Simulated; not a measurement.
Input file:

```yaml
crystal:
  periodic: [false, false, false]
  atoms:
    - {symbol: Si, position_ang: [0.000000, 0.000000, 0.000000]}
    - {symbol: F, position_ang: [0.000000, 0.000000, 1.211000]}
basis:
  gaussian: {orbitals: aug-cc-pVDZ}
total_charge: 1
magnetization: {spin_polarized: false}
hamiltonian: {xc: hf}
output: {orbitals: {seedname: orbitals}}
```

```sh
$ dft run in.yaml --threads 1 --pin off --events-out ev --progress --plain --max-ram 2393MiB
```

Log:

```
492 factors; integrals over basis functions are off by at most 6.3e-4 eV
mean field evaluation 1: about -10548.7431 eV, gradient 6.7e1 eV
mean field evaluation 2: about -10548.7494 eV, gradient 6.7e1 eV
mean field evaluation 4: about -10555.5589 eV, gradient 1.8e0 eV
mean field evaluation 8: about -10555.5766 eV, gradient 6.6e-2 eV
mean field -10555.57660056 eV, -387.9102852439 hartree, gradient 1.3e-5 eV, S^2 0.000000; 0 other end points of the search recorded, 0 dependent functions left out
reference -10555.57660056 eV, -387.9102852439 hartree; 11, 11 occupied and 39, 39 virtual orbitals, 492 factors
Total energy: -10555.57660056 eV, -387.9102852439 hartree
```

Ran on 1 thread of Arm Neoverse V2, shared host: 0.21 s wall, 0.13 GiB peak host memory.
